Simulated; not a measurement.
Reaction (formal loss of a carbene): `C/C(O)=C(\C)Cl` → `[CH2]` (triplet) + `C/C(Cl)=C\O`

Computed with an electronic-structure code on PBE0-D4/def2-TZVP structures; ΔE is electronic, products minus reactants. CCSD(T)/CBS adds triple-zeta CCSD(T) − MP2 to the extrapolated MP2 energy (def2 sets, frozen cores). This one scheme is used for every species. Double bonds are as drawn, so ΔE can hold a change between cis and trans. Functionals use def2-TZVPP. B3LYP here is the variant with VWN-RPA as its local correlation; programs differ in this. Triplets are unrestricted, without spin–orbit coupling. Each species was taken in one conformer, which may not be the lowest.

```
             level  ΔE (kJ/mol)  difference from CCSD(T)/CBS
            PBE-D4        478.1                          7.0
           PBE0-D4        470.1                         -1.0
          B3LYP-D4        462.8                         -8.3
            B2PLYP        460.0                        -11.1
              PBE0        463.4                         -7.7
    MP2/def2-TZVPP        475.2                          4.1
SCS-MP2/def2-TZVPP        471.9                          0.8
    MP2/def2-QZVPP        482.2                         11.1
      HF/CBS(def2)        317.3                       -153.8
     MP2/CBS(def2)        487.2                         16.1
       CCSD(T)/CBS        471.1                            0
```

Largest T1 diagnostic among the species: 0.011.

The D4 term adds +12.3 kJ/mol with B3LYP and +6.7 kJ/mol with PBE0; it sums over pairs of atoms, weighted by their polarisabilities, and B3LYP, whose exchange is more repulsive, gets the larger term. In def2-TZVPP, CCSD(T) changes the Hartree–Fock value by +142.1 kJ/mol (the triples alone add +12.7 kJ/mol) and MP2 changes it by +158.2 kJ/mol.

CCSD(T)/CBS has its own doubt, a few kJ/mol and more with outer-core shells, so smaller differences from it don't rank the levels.

Wall times of runs on species here (3 to 13 atoms): PBE-D4/def2-TZVPP single point (3 runs), 0.5 to 6.5 s each on 2 to 4 threads, plus one NVIDIA H100 GPU for one of the runs; B3LYP-D4/def2-TZVPP single point (3 runs), 0.66 to 8 s each on 2 to 4 threads, plus one NVIDIA H100 GPU for one of the runs; MP2/def2-QZVPP single point (2 runs), 9 to 19 s each on 2 to 4 threads, plus one NVIDIA H100 GPU for one of the runs; PBE0-D4/def2-TZVP vibrational analysis (2 runs), 1.9 s to 2 min each on 2 to 4 threads. They ran on AMD EPYC 7R13 or Intel Xeon Platinum 8259CL. The hosts and some GPUs were shared, and the program was a development build.
